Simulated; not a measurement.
A run for the program: R-CAM-B3LYP/def2-TZVPPD on CH6Si (SMILES C[SiH3]) with ghost functions. Files ending in .json are basis or fitting sets from the Basis Set Exchange.

Input:
```yaml
crystal:
  periodic: [false, false, false]
  atoms:
    - {symbol: C, position_ang: [-1.28045160, 0.33081196, 3.90957789]}
    - {symbol: Si, position_ang: [0.47073104, -0.06941330, 4.45226990]}
    - {symbol: H, position_ang: [-1.44304325, 1.40973956, 3.88471249]}
    - {symbol: H, position_ang: [-2.00571133, -0.10427655, 4.59972421]}
    - {symbol: H, position_ang: [-1.48842115, -0.06508484, 2.91448368]}
    - {symbol: H, position_ang: [1.46072269, 0.58616106, 3.56518112]}
    - {symbol: H, position_ang: [0.70768292, -1.53279992, 4.41614132]}
    - {symbol: H, position_ang: [0.70074178, 0.40729085, 5.83829014]}
basis:
  gaussian:
    orbitals: def2-TZVPPD.json
    ghost_atoms:
      - {symbol: Ge, position_ang: [0.18697764, -0.15005688, 0.20538804]}
      - {symbol: H, position_ang: [0.70287154, -1.19526948, 1.20462870]}
      - {symbol: H, position_ang: [0.86880589, -0.35826398, -1.15466851]}
      - {symbol: H, position_ang: [0.49694520, 1.25767441, 0.73187328]}
      - {symbol: H, position_ang: [-1.33266865, -0.31165876, 0.04504240]}
hamiltonian:
  xc: {name: CAM-B3LYP}
scf: {lower_state_search: off}
```

The head of its log:

```
Functional definition: CAM-B3LYP
[...]
these checks for a lower state are left out or cut short: stability, starts, cluster_reference, orbital_swaps, neighbouring_geometries, increment
integrals: 0.38 GiB planned
1419 factors; their error is unknown
integrals: 0.41 GiB planned
471 factors; integrals over basis functions are off by at most 4.0e-5 eV
mean field: 1.68 GiB planned
mean field evaluation 1: about -9009.0581 eV, gradient 4.1e1 eV
mean field evaluation 2: about -9009.4326 eV, gradient 3.7e1 eV
```

Problem. What total energy does the run end on?

Solution. -331.2108 hartree.
